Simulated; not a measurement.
The input, for the program:

```yaml
crystal:
  periodic: [false, false, false]
  atoms:
    - {symbol: As, position_ang: [0.003316, -0.018893, -0.000197]}
    - {symbol: H, position_ang: [-0.161558, 0.718376, -1.312614]}
    - {symbol: H, position_ang: [-0.084938, 0.685952, 1.327228]}
basis:
  gaussian: {orbitals: cc-pVTZ-DK, fitting: {mean_field: def2-universal-jkfit}}
total_charge: 1
magnetization: {spin_polarized: false, initial_magnetization: 2}
correlation: {active_space: {ras: {orbitals: [2, 2, 53], electrons: 7, max_holes: 2, max_particles: 2}, fixed_orbitals: true}}
```

```sh
$ dft run in.yaml --threads 1 --pin off --events-out ev --progress --plain --max-ram 2393MiB
```

(1) One thing in this input was set wrong on purpose, beside settings that are merely unusual. What is the gravest fault, and what does the program do?

Answers

(1) Electron count of the space is wrong. How the run ends: stopped by an error.
```
302 factors; integrals over basis functions are off by at most 1.2e0 eV
mean field evaluation 1: about -61492.6118 eV, gradient 8.7e0 eV
mean field evaluation 2: about -61493.0335 eV, gradient 3.0e0 eV
mean field evaluation 4: about -61493.0960 eV, gradient 2.4e-1 eV
mean field -61493.09672970 eV, -2259.8296232984 hartree, gradient 1.6e-6 eV, S^2 2.000000; 0 other end points of the search recorded, 0 dependent functions left out
reference -61493.09672970 eV, -2259.8296232984 hartree; 18, 16 occupied and 53, 55 virtual orbitals, 302 factors
Error: 7 electrons in 57 orbitals form no window around the highest filled level of the reference
```

The run behind this (3 atoms in its input) lasted 0.6 s of wall time on one thread of Arm Neoverse N1. The host was shared with other jobs. The program was a development build.
